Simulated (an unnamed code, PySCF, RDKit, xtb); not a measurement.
# Which structure has the formula CH3NS−?

Given the formula CH3NS− (charge -1, odd number of electrons) and nothing else, which arrangement of the atoms is the most stable in the gas at 298.15 K, and what are its properties?

The funnel: GFN2-xTB relaxations, single points with a density functional, relaxations at r2SCAN-D4/def2-SVPD, harmonic vibrations, and a last energy at a higher level. All values are calculated.

6 further runs of the same task are left out: 6 set aside as unsound or not needed.

## Step 1: Drawing up candidates

A program enumerates the bonding patterns with one Lewis structure each (two rings at most, one unusual centre or charged pair), with their diastereomers. O–O, O–halogen and N–halogen bonds and N–N–N chains are not drawn. That gives 17 candidates.

c171 [CH]=[SH][NH-]; c194 [CH2][N-]S; c242 [CH2]N[S-]; c317 C1[N-][SH]1; c353 [N-]=C[SH2]; c383 [CH-]1N[SH]1; c606 N[CH][S-]; c725 [CH2][SH]=[N-]; c743 N[C-]=[SH]; c764 [NH]C[S-]; c801 [CH-]=N[SH2]; c854 C[S]=[N-]; c872 N=[C-][SH2]; c887 [CH2]S[NH-]; c918 C[N][S-]; c964 [CH-]=[S]N; c978 [NH-][CH]S.

Candidates are built by distance geometry, with a force field where one applies, in up to four conformers (letters a to d). 10 starts with atoms placed at random are added, to find patterns that the rules miss.

## Step 2: Cheap relaxation of all starts

All 44 starts are relaxed the same way. One of them, c887b (enumerated, embedded by distance geometry and MMFF94), in full:

File start.xyz:

```xyz
6
c887b
C     -1.464244    -0.671778     2.135338
N     -1.173799    -0.745279    -0.234514
S     -1.466845     0.240565     0.693401
H     -1.431249    -1.694804     1.964201
H     -1.575545    -0.534208     3.263514
H     -1.657792    -1.337409    -0.682512
```

The run is started by

```sh
$ xtb start.xyz --gfn 2 --opt --chrg -1 --uhf 1
```

The log of the run, shortened:

```text
* xtb version 6.7.1
[...]
          :  # basis functions                  21          :
[...]
          :  # electrons                        19          :
[...]
          :  Hamiltonian                  GFN2-xTB          :
[...]
          :  net charge                         -1          :
          :  unpaired electrons                  1          :
[...]
   *** convergence criteria satisfied after 11 iterations ***
[...]
   *** GEOMETRY OPTIMIZATION CONVERGED AFTER 23 ITERATIONS ***
[...]
   *** convergence criteria satisfied after 3 iterations ***
[...]
         ::                     SUMMARY                     ::
         :::::::::::::::::::::::::::::::::::::::::::::::::::::
         :: total energy              -9.918182186846 Eh    ::
         :: gradient norm              0.000170924634 Eh/a0 ::
         :: HOMO-LUMO gap              3.553324787012 eV    ::
         ::.................................................::
         :: SCC energy                -9.989807618902 Eh    ::
         :: -> isotropic ES            0.141850049985 Eh    ::
         :: -> anisotropic ES         -0.004375143093 Eh    ::
         :: -> anisotropic XC          0.006638659776 Eh    ::
         :: -> dispersion             -0.003383174118 Eh    ::
         :: repulsion energy           0.071625432056 Eh    ::
         :: add. restraining           0.000000000000 Eh    ::
         :: total charge              -1.000000000000 e     ::
         :::::::::::::::::::::::::::::::::::::::::::::::::::::
[...]
        10        1.0000           -0.0713042              -1.9403 (HOMO)
        11                          0.0592781               1.6130 (LUMO)
[...]
     #   Z          covCN         q      C6AA      α(0)
     1   6          2.821    -0.156    32.007     9.270
     2   7          1.773    -0.448    32.724     8.471
     3  16          1.896    -0.284   153.317    20.840
     4   1          0.924    -0.082     4.978     3.489
     5   1          0.925    -0.084     5.019     3.503
     6   1          0.867     0.053     2.292     2.371
[...]
     #   Z sym  total        # sym  WBO       # sym  WBO       # sym  WBO
 ---------------------------------------------------------------------------
     1   6      3.445 --     3      1.280     5      0.972     4      0.969
                             2      0.214
     2   7      2.732 --     3      1.522     6      0.973     1      0.214
     3  16      2.836 --     2      1.522     1      1.280
     4   1      0.993 --     1      0.969
     5   1      0.993 --     1      0.972
     6   1      0.997 --     2      0.973
 ---------------------------------------------------------------------------
[...]
molecular dipole:
                 x           y           z       tot (Debye)
 q only:        2.639       0.708      -1.475
   full:        2.292       0.157      -1.193       6.580
molecular quadrupole (traceless):
[...]
          | TOTAL ENERGY               -9.918182186846 Eh   |
          | GRADIENT NORM               0.000170924634 Eh/α |
          | HOMO-LUMO GAP               3.553324787012 eV   |
           -------------------------------------------------
[...]
```

## Step 3: Distinct minima at GFN2-xTB

41 of the 44 relaxations converged; 12 ended on a minimum already found. 29 distinct structures remain, the lowest 22 here:

```csv
label,start,SMILES after,spin,energy (kcal/mol),note
c918a,drawn,C[N][S-],doublet,0.0,
c764b,drawn,[NH]C[S-],doublet,11.9,
c764a,drawn,[NH]C[S-],doublet,12.1,
c606a,drawn,N[CH][S-],doublet,13.9,
c242b,drawn,[CH2]N[S-],doublet,21.9,
c771,random and drawn,[CH2]N[S-],doublet,22.3,
c978a,drawn and random,[NH-][CH]S,doublet,29.8,
c383a,drawn,[H].[NH][CH][S] ‡,doublet,29.9,fell apart
c194a,drawn,[CH2][N].[SH] ‡,doublet,30.8,fell apart
c872a,drawn,[H][H].[NH][C][S] ‡,doublet,35.3,fell apart
c733,random,[CH][NH].[SH] ‡,doublet,38.4,fell apart
c854b,drawn,C[S]=[N-],doublet,40.7,
c089,random,[H].[NH2][C][S] ‡,doublet,41.3,fell apart
c887b,drawn and random,[CH2]S[NH-],doublet,46.1,
c353a,drawn,[CH][N].[H].[SH] ‡,doublet,48.6,fell apart
c353b,drawn,[H].[N][CH][SH] ‡,doublet,48.8,loosely bound
c747,random,[CH][N].[H].[SH] ‡,doublet,50.3,fell apart
c632,random,[CH][N].[H].[SH] ‡,doublet,51.5,loosely bound
c872b,drawn,[H].[NH][C][SH] ‡,doublet,65.9,fell apart
c383b,drawn,[CH]1[NH][S]1.[H] ‡,doublet,69.1,fell apart
c743b,drawn,[NH2][C][SH] ‡,doublet,70.8,
c743a,drawn,[NH2][C][SH] ‡,doublet,70.8,
```

‡ marks the bonded skeleton alone, with all bonds drawn single: no Lewis structure was assigned that passes a check against the bond lengths.

GFN2-xTB has no spin polarisation, so it can't rank spin states and is rough for open shells.

## Step 4: Screening with a density functional

A choice of the minima (the low ones first, few conformers of a pattern, up to a cap) and the lowest that fell apart get a single point at r2SCAN-D4/def2-SVPD on the tight-binding geometry, and one at HF/STO-3G for comparison. The first, c918a:

File input.yaml:

```yaml
crystal:
  periodic: [false, false, false]
  atoms:
    - symbol: C
      position_ang: [-1.411753, -0.980652, 1.552796]
    - symbol: N
      position_ang: [-2.204413, -0.964418, 0.364139]
    - symbol: S
      position_ang: [-1.952252, 0.336310, -0.612421]
    - symbol: H
      position_ang: [-1.663991, -1.887899, 2.123195]
    - symbol: H
      position_ang: [-1.590689, -0.109329, 2.211079]
    - symbol: H
      position_ang: [-0.323401, -1.000604, 1.353730]
basis:
  gaussian:
    orbitals: def2-SVPD
total_charge: -1
magnetization:
  spin_polarized: true
  initial_magnetization: 1
hamiltonian:
  xc: r2scan
  dispersion: d4
scf:
  lower_state_search: off
```

The run is started by

```sh
$ dft run input.yaml --threads 2 --pin off --max-ram 4350MiB --events-out events.jsonl --progress --plain --runs-dir runs
```

The log of the run, shortened:

```text
Warning: RAYON_NUM_THREADS=2 ignored (pool sized by the plan → 2); use --threads N
Functional definition: r2SCAN
  name "r2SCAN"
[...]
806 factors; their error is unknown
[...]
mean field -13403.39344272 eV, -492.5656238737 hartree, gradient 5.5e-6 eV, S^2 0.756807; 0 other end points of the search recorded, 0 dependent functions left out
reference -13403.39346528 eV, -492.5656247025 hartree; 17, 16 occupied and 74, 75 virtual orbitals, 806 factors
Total energy: -13403.41998467 eV, -492.5665992722 hartree
Checks for a lower state left out: stability, starts, cluster_reference, orbital_swaps, neighbouring_geometries, increment
```

Run time: 2.1 s. Hardware: 2 threads of Arm Neoverse V1, shared host.

Relative energies in kcal/mol, each column from its lowest structure that stays in one piece:

```csv
label,SMILES,spin,GFN2-xTB,HF/STO-3G,r2SCAN-D4/def2-SVPD
c606a,N[CH][S-],doublet,13.9,12.4,0.0
c918a,C[N][S-],doublet,0.0,0.0,6.2
c764b,[NH]C[S-],doublet,11.9,18.8,12.2
c764a,[NH]C[S-],doublet,12.1,18.9,12.4
c242b,[CH2]N[S-],doublet,21.9,29.9,21.2
c771,[CH2]N[S-],doublet,22.3,28.2,21.2
c383a,[H].[NH][CH][S] ‡,doublet,29.9,60.1,25.8
```

‡ marks the bonded skeleton alone, with all bonds drawn single: no Lewis structure was assigned that passes a check against the bond lengths.

## Step 5: Patterns that tight binding lost

Some ordinary bonding patterns rearranged or fell apart under GFN2-xTB. Their starts are relaxed at r2SCAN-D4/def2-SVPD instead (label ending in r). The first, c317ar:

File input.yaml:

```yaml
crystal:
  periodic: [false, false, false]
  atoms:
    - {symbol: C, position_ang: [-1.226792, -0.198078, 1.098940]}
    - {symbol: "N", position_ang: [-0.739818, -1.390564, 1.772812]}
    - {symbol: S, position_ang: [-1.863394, -1.854906, 0.636254]}
    - {symbol: H, position_ang: [-0.517855, 0.237050, 0.387224]}
    - {symbol: H, position_ang: [-1.868248, 0.464132, 1.662181]}
    - {symbol: H, position_ang: [-3.007307, -1.888469, 1.448607]}
basis:
  gaussian: {orbitals: def2-SVPD}
hamiltonian: {xc: r2scan, dispersion: d4}
relax: {f_tol: 0.01}
total_charge: -1
magnetization: {spin_polarized: true, initial_magnetization: 1}
```

The run is started by

```sh
$ dft run input.yaml --threads 2 --pin off --max-ram 4350MiB --events-out events.jsonl --progress --plain --runs-dir runs
```

The log of the run, shortened:

```text
Warning: RAYON_NUM_THREADS=2 ignored (pool sized by the plan → 2); use --threads N
[...]
[... 2 set-up lines as earlier in the session ...]
[...]
806 factors; their error is unknown
[...]
mean field -13399.67686601 eV, -492.4290421988 hartree, gradient 1.1e-5 eV, S^2 0.755554; 7 other end points of the search recorded, 0 dependent functions left out
[...]
reference -13399.67689095 eV, -492.4290431151 hartree; 17, 16 occupied and 74, 75 virtual orbitals, 806 factors
relax step   1: F+E_penalty+E_count = -13399.70462820 eV  Δ(F+E_penalty+E_count) = +0.000e0 eV  max|allowed force component| = 2.514e0 eV/Å  Δτ_max = 0.0000 Å  (125 SCF iters, accepted)
[...]
relax step   5: F+E_penalty+E_count = -13401.47768762 eV  Δ(F+E_penalty+E_count) = -1.919e-1 eV  max|allowed force component| = 1.449e0 eV/Å  Δτ_max = 0.1256 Å  (41 SCF iters, accepted)
[...]
806 factors; their error is unknown
[...]
mean field -13402.08229655 eV, -492.5174401407 hartree, gradient 1.8e-5 eV, S^2 0.757047; 2 other end points of the search recorded, 0 dependent functions left out
[...]
reference -13402.08232001 eV, -492.5174410026 hartree; 17, 16 occupied and 74, 75 virtual orbitals, 806 factors
Total energy: -13402.11012058 eV, -492.5184626547 hartree
Atom 0 at    -1.048999    -0.028123     1.162140 Å, force    -0.001658     0.004056     0.000845 eV/Å
Atom 1 at    -0.835009    -1.340186     0.910748 Å, force     0.003275    -0.001329    -0.000875 eV/Å
Atom 2 at    -2.251978    -2.267776     0.740038 Å, force    -0.001221     0.000719     0.001396 eV/Å
Atom 3 at    -0.152597     0.602905     1.246477 Å, force     0.001058    -0.002259    -0.000108 eV/Å
Atom 4 at    -2.013334     0.474546     0.964756 Å, force    -0.001579    -0.001090    -0.000215 eV/Å
Atom 5 at    -2.921496    -2.072201     1.981859 Å, force     0.000124    -0.000096    -0.001043 eV/Å
Dipole moment:    -0.134181     0.024636    -0.118137 e Å
```

Wall time 80 s (2 threads of Arm Neoverse V1, shared host).

Energies at r2SCAN-D4/def2-SVPD after that relaxation, from the lowest structure of the screen (which was not relaxed at this level):

```csv
label,SMILES,spin,energy (kcal/mol)
c317ar,[CH2][N-]S,doublet,36.4
c725ar,[CH2][SH]=[N-],doublet,83.4
```

## Step 6: Refinement at r2SCAN-D4/def2-SVPD

4 candidates are relaxed at r2SCAN-D4/def2-SVPD (chosen among the lowest in one piece). The first, c606a:

File input.yaml:

```yaml
crystal:
  periodic: [false, false, false]
  atoms:
    - symbol: C
      position_ang: [-0.901547, -0.773088, 0.847156]
    - symbol: N
      position_ang: [-1.939358, -1.371682, 1.639005]
    - symbol: S
      position_ang: [-1.267289, 0.231069, -0.490841]
    - symbol: H
      position_ang: [-2.750405, -1.479322, 1.031978]
    - symbol: H
      position_ang: [-2.236318, -0.766522, 2.417711]
    - symbol: H
      position_ang: [-0.027852, -0.500596, 1.441999]
basis:
  gaussian:
    orbitals: def2-SVPD
total_charge: -1
magnetization:
  spin_polarized: true
  initial_magnetization: 1
hamiltonian:
  xc: r2scan
  dispersion: d4
relax:
  f_tol: 0.003
```

The run is started by

```sh
$ dft run input.yaml --threads 2 --pin off --max-ram 4350MiB --events-out events.jsonl --progress --plain --runs-dir runs
```

The log of the run, shortened:

```text
Warning: RAYON_NUM_THREADS=2 ignored (pool sized by the plan → 2); use --threads N
[...]
[... 2 set-up lines as earlier in the session ...]
[...]
806 factors; their error is unknown
[...]
mean field -13403.66424438 eV, -492.5755756512 hartree, gradient 2.5e-5 eV, S^2 0.757866; 0 other end points of the search recorded, 0 dependent functions left out
[...]
reference -13403.66426718 eV, -492.5755764888 hartree; 17, 16 occupied and 74, 75 virtual orbitals, 806 factors
relax step   1: F+E_penalty+E_count = -13403.68961745 eV  Δ(F+E_penalty+E_count) = +0.000e0 eV  max|allowed force component| = 7.037e-1 eV/Å  Δτ_max = 0.0000 Å  (32 SCF iters, accepted)
[...]
relax step   6: F+E_penalty+E_count = -13403.72066253 eV  Δ(F+E_penalty+E_count) = -2.468e-5 eV  max|allowed force component| = 8.395e-3 eV/Å  Δτ_max = 0.0048 Å  (40 SCF iters, accepted)
[...]
806 factors; their error is unknown
[...]
mean field -13403.69530656 eV, -492.5767171650 hartree, gradient 1.8e-5 eV, S^2 0.758202; 1 other end points of the search recorded, 0 dependent functions left out
[...]
reference -13403.69532934 eV, -492.5767180022 hartree; 17, 16 occupied and 74, 75 virtual orbitals, 806 factors
Total energy: -13403.72068800 eV, -492.5776499160 hartree
Atom 0 at    -0.914285    -0.720936     0.874702 Å, force    -0.000604    -0.000358     0.000458 eV/Å
Atom 1 at    -1.928729    -1.370615     1.657242 Å, force    -0.000051     0.000398     0.000019 eV/Å
Atom 2 at    -1.285197     0.251892    -0.512415 Å, force     0.000086     0.000312    -0.000392 eV/Å
Atom 3 at    -2.729717    -1.512292     1.039570 Å, force     0.000250    -0.000147     0.000039 eV/Å
Atom 4 at    -2.286323    -0.748456     2.399399 Å, force    -0.000033    -0.000183    -0.000038 eV/Å
Atom 5 at     0.021482    -0.559734     1.428511 Å, force     0.000352    -0.000022    -0.000086 eV/Å
Dipole moment:    -0.200361    -0.206027     0.588626 e Å
```

Run time: 29 s. Hardware: 2 threads of Arm Neoverse V1, shared host.

Energy change by step (eV): 0.0000, -0.0275, -0.0301, -0.0309, -0.0310, -0.0310, -0.0310.

After the run. Bond lengths: C1–N2 1.437 Å, C1–S3 1.734 Å, N2–H4 1.021 Å, N2–H5 1.032 Å, C1–H6 1.099 Å. Angles: N2–C1–S3 122.6°, C1–N2–H4 106.7°, C1–N2–H5 111.3°, N2–C1–H6 113.1°, S3–C1–H6 120.2°, H4–N2–H5 104.3°.

## Step 7: Ranking at r2SCAN-D4/def2-SVPD

```csv
label,spin,r2SCAN-D4/def2-SVPD (kcal/mol),"r2SCAN-D4/def2-SVPD, relaxed (kcal/mol)",time,note
c606a,doublet,0.0,0.0,29 s,
c918a,doublet,6.2,6.2,27 s,
c764a,doublet,12.4,8.0,62 s,same minimum as c764b
c764b,doublet,12.2,8.0,52 s,
```

c606a: Bond lengths: C1–N2 1.437 Å, C1–S3 1.734 Å, N2–H4 1.021 Å, N2–H5 1.032 Å, C1–H6 1.099 Å. Angles: N2–C1–S3 122.6°, C1–N2–H4 106.7°, C1–N2–H5 111.3°, N2–C1–H6 113.1°, S3–C1–H6 120.2°, H4–N2–H5 104.3°.

c918a: Bond lengths: C1–N2 1.442 Å, N2–S3 1.686 Å, C1–H4 1.109 Å, C1–H5 1.114 Å, C1–H6 1.114 Å. Angles: C1–N2–S3 113.3°, N2–C1–H4 109.7°, N2–C1–H5 112.7°, N2–C1–H6 112.7°, H4–C1–H5 107.9°, H4–C1–H6 107.9°, H5–C1–H6 105.7°.

c764a: Bond lengths: C1–N2 1.423 Å, C1–S3 1.857 Å, N2–H4 1.028 Å, C1–H5 1.112 Å, C1–H6 1.104 Å. Angles: N2–C1–S3 104.2°, C1–N2–H4 105.2°, N2–C1–H5 114.5°, N2–C1–H6 110.3°, S3–C1–H5 109.4°, S3–C1–H6 109.9°, H5–C1–H6 108.4°.

c764b: Bond lengths: C1–N2 1.423 Å, C1–S3 1.857 Å, N2–H4 1.028 Å, C1–H5 1.112 Å, C1–H6 1.104 Å. Angles: N2–C1–S3 104.2°, C1–N2–H4 105.2°, N2–C1–H5 114.5°, N2–C1–H6 110.3°, S3–C1–H5 109.4°, S3–C1–H6 109.9°, H5–C1–H6 108.4°.

## Step 8: Vibrations and thermal terms

The lowest few in one piece go on as finalists. Harmonic vibrations at r2SCAN-D4/def2-SVPD test each finalist and give the zero-point energy and the thermal terms. The first, c606a:

File input.yaml:

```yaml
crystal:
  periodic: [false, false, false]
  atoms:
    - {symbol: C, position_ang: [-0.914285, -0.720936, 0.874702]}
    - {symbol: N, position_ang: [-1.928729, -1.370615, 1.657242]}
    - {symbol: S, position_ang: [-1.285197, 0.251892, -0.512415]}
    - {symbol: H, position_ang: [-2.729717, -1.512292, 1.039570]}
    - {symbol: H, position_ang: [-2.286323, -0.748456, 2.399399]}
    - {symbol: H, position_ang: [0.021482, -0.559734, 1.428511]}
basis:
  gaussian:
    orbitals: def2-SVPD
total_charge: -1
magnetization:
  spin_polarized: true
  initial_magnetization: 1
hamiltonian:
  xc: {name: r2SCAN}
  dispersion: d4
scf:
  lower_state_search: "off"
phonons: {}
```

The run is started by

```sh
$ dft run input.yaml --threads 2 --pin off --max-ram 4350MiB --events-out events.jsonl --progress --plain --runs-dir runs
```

The log of the run, shortened:

```text
Warning: RAYON_NUM_THREADS=2 ignored (pool sized by the plan → 2); use --threads N
[... 2 set-up lines as earlier in the session ...]
[...]
806 factors; their error is unknown
[...]
mean field -13403.69530328 eV, -492.5767170447 hartree, gradient 4.7e-6 eV, S^2 0.758202; 0 other end points of the search recorded, 0 dependent functions left out
[...]
reference -13403.69532606 eV, -492.5767178818 hartree; 17, 16 occupied and 74, 75 virtual orbitals, 806 factors
[...]
806 factors; their error is unknown
mean field -13403.69515760 eV, -492.5767116911 hartree, gradient 2.5e-6 eV, S^2 0.758193; 0 other end points of the search recorded, 0 dependent functions left out
[...]
reference -13403.69518039 eV, -492.5767125283 hartree; 17, 16 occupied and 74, 75 virtual orbitals, 806 factors
[...]
806 factors; their error is unknown
[...]
reference -13403.69529400 eV, -492.5767167034 hartree; 17, 16 occupied and 74, 75 virtual orbitals, 806 factors
Total energy: -13403.72068473 eV, -492.5776497955 hartree
Atom 0 at    -0.914285    -0.720936     0.874702 Å, force    -0.000588    -0.000322     0.000382 eV/Å
Atom 1 at    -1.928729    -1.370615     1.657242 Å, force    -0.000079     0.000425     0.000030 eV/Å
Atom 2 at    -1.285197     0.251892    -0.512415 Å, force     0.000089     0.000272    -0.000331 eV/Å
Atom 3 at    -2.729717    -1.512292     1.039570 Å, force     0.000255    -0.000150     0.000047 eV/Å
Atom 4 at    -2.286323    -0.748456     2.399399 Å, force    -0.000028    -0.000201    -0.000053 eV/Å
Atom 5 at     0.021482    -0.559734     1.428511 Å, force     0.000351    -0.000024    -0.000076 eV/Å
Dipole moment:    -0.200360    -0.206027     0.588624 e Å
Vibrations: 224.84 377.86 443.74 764.70 900.37 1099.16 1112.10 1311.71 1593.16 3073.16 3224.33 3492.92 cm⁻¹, zero-point energy 1.092180 eV
Checks for a lower state left out: stability, starts, cluster_reference, orbital_swaps, neighbouring_geometries, increment
```

It took 61 s on 2 threads of Arm Neoverse V1, shared host.

## Step 9: Zero-point energy and free-energy terms

At 298.15 K and 1 atm, ideal gas, rigid rotor and harmonic oscillator:

```csv
label,SMILES,spin,point group,lowest mode (cm⁻¹),zero-point (kcal/mol),G − E (kcal/mol)
c606a,N[CH][S-],doublet,C1,225,25.2,8.0
c918a,C[N][S-],doublet,Cs,122,24.9,8.1
c764b,[NH]C[S-],doublet,C1,330,25.4,8.5
```

Chiral structures get −RT ln 2 for their mirror image.

## Step 10: Last filter: a higher level

Each finalist gets a single point at CCSD(T)/def2-SVPD + MP2/def2-TZVPPD - MP2/def2-SVPD.

c606a, CCSD(T)/def2-SVPD:

File input.yaml:

```yaml
crystal:
  periodic: [false, false, false]
  atoms:
    - {symbol: C, position_ang: [-0.914285, -0.720936, 0.874702]}
    - {symbol: "N", position_ang: [-1.928729, -1.370615, 1.657242]}
    - {symbol: S, position_ang: [-1.285197, 0.251892, -0.512415]}
    - {symbol: H, position_ang: [-2.729717, -1.512292, 1.039570]}
    - {symbol: H, position_ang: [-2.286323, -0.748456, 2.399399]}
    - {symbol: H, position_ang: [0.021482, -0.559734, 1.428511]}
basis:
  gaussian:
    orbitals: def2-SVPD
correlation:
  method: ccsd_t
  frozen_orbitals: {H: 0, "N": 1, S: 5, C: 1}
total_charge: -1
magnetization:
  spin_polarized: true
  initial_magnetization: 1
scf:
  omitted_lower_state_checks: [cluster_reference]
```

The run is started by

```sh
$ dft run input.yaml --threads 2 --pin off --max-ram 4350MiB --events-out events.jsonl --progress --plain --runs-dir runs
```

The log of the run, shortened:

```text
Warning: RAYON_NUM_THREADS=2 ignored (pool sized by the plan → 2); use --threads N
Functional definition: HF
  name "HF"
[...]
879 factors; integrals over basis functions are off by at most 1.1e-3 eV
[...]
mean field -13371.07049918 eV, -491.3777776078 hartree, gradient 4.3e-6 eV, S^2 0.772621; 1 other end points of the search recorded, 0 dependent functions left out
7 core orbitals not correlated: weight in the atoms' cores, before any rotation towards them, 1.000 or more for the frozen orbitals, at most 0.000 for the correlated occupied ones
reference -13371.07049918 eV, -491.3777776078 hartree; 10, 9 occupied and 74, 75 virtual orbitals, 879 factors
second order -12.43650345 eV of doubles, -0.00000000 eV of singles
cycle   1  -12.89127193 eV  change   -4.5e-1 eV  update   9.5e-2
[...]
cycle  13  -13.35130991 eV  change   -1.2e-5 eV  update   1.9e-5
perturbative correction -0.51269982 eV, -0.0188413709 hartree
Total energy: -13384.93450891 eV, -491.8872705681 hartree
Checks for a lower state left out: cluster_reference
```

It took 11 s on 2 threads of Arm Neoverse V1, shared host; peak memory 0.59 GiB.

(Continued in part 2 of 2.)
